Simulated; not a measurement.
System: C4H13NSi, charge 0, multiplicity 1. SMILES: NCCCC[SiH3]
Geometry from a B3LYP-D3(BJ)/def2-TZVP optimisation:
```xyz
19

N     -3.6467    -0.5573     0.1283
C     -2.4557     0.1824    -0.2935
C     -1.1919    -0.4905     0.2243
C      0.0841     0.2610    -0.1485
C      1.3582    -0.4183     0.3676
Si     2.9409     0.4953    -0.0747
H     -4.4905    -0.0925    -0.1851
H     -3.6504    -1.4845    -0.2827
H     -2.5242     1.1901     0.1263
H     -2.3764     0.3014    -1.3852
H     -1.1377    -1.5106    -0.1741
H     -1.2656    -0.5869     1.3110
H      0.0272     1.2805     0.2474
H      0.1393     0.3634    -1.2374
H      1.4248    -1.4370    -0.0287
H      1.3106    -0.5213     1.4567
H      3.0767     0.6088    -1.5487
H      4.1299    -0.2179     0.4537
H      2.9225     1.8663     0.4940
```


Property: enthalpy of formation at 298 K (from the atomisation energy, B3LYP-D3(BJ)/def2-TZVP harmonic zero-point and thermal terms from the program, and the atoms' enthalpies of formation in the G2/97 table, which holds older values for B and Si; no spin-orbit terms, and no core term in the frozen-core levels), in kcal/mol. Valence correlation only, unless marked. UHF or UKS for open shells. Spin-orbit coupling is left out. Non-relativistic unless marked X2C. The coupled-cluster limit lacks core correlation, which all-electron functionals hold. Basis-set limits of correlation are two-point, X^-3; Hartree-Fock from the larger set. [CCSD(T)-MP2]/basis is that difference in the basis named.

```csv
level,program,enthalpy of formation at 298 K (kcal/mol)
HF/6-31G*,unnamed code,425.7
HF/cc-pV(D+d)Z,unnamed code,436.3
r2SCAN-D3(BJ)/def2-TZVPD,unnamed code + dftd3,-7.9
PBE0-D4/def2-TZVPD,unnamed code + dftd4,-14.1
PBE0/def2-TZVPD,unnamed code,-6.7
r2SCANh-D4/def2-TZVPD,unnamed code + dftd4,-1.8
HSE06-D4/def2-TZVPD,unnamed code + dftd4,-15.0
CAM-B3LYP-D4/def2-TZVPD,unnamed code + dftd4,-19.0
LC-wPBE-D4/def2-TZVPD,unnamed code + dftd4,-13.8
B2PLYP/def2-TZVPD,unnamed code,13.2
MP2/aug-cc-pV(D+d)Z,unnamed code,83.4
RI-MP2/aug-cc-pV(T+d)Z,unnamed code,12.3
"RI-MP2/CBS(aug-cc-pV(T+d)Z,aug-cc-pV(Q+d)Z)",unnamed code,-19.8
CCSD/STO-3G,unnamed code,-93.5
CCSD/6-31G,unnamed code,250.8
CCSD(T)/STO-3G,unnamed code,-95.1
CCSD(T)/aug-cc-pV(D+d)Z,unnamed code,93.2
CCSD(T)/cc-pV(D+d)Z,unnamed code,109.9
CCSD(T)/cc-pV(T+d)Z,unnamed code,28.9
X2C-CCSD(T)/cc-pVTZ-DK,unnamed code,32.3
"RI-MP2/CBS(aug-cc-pV(T+d)Z,aug-cc-pV(Q+d)Z)+[CCSD(T)-MP2]/aug-cc-pV(T+d)Z",unnamed code,-11.9
```
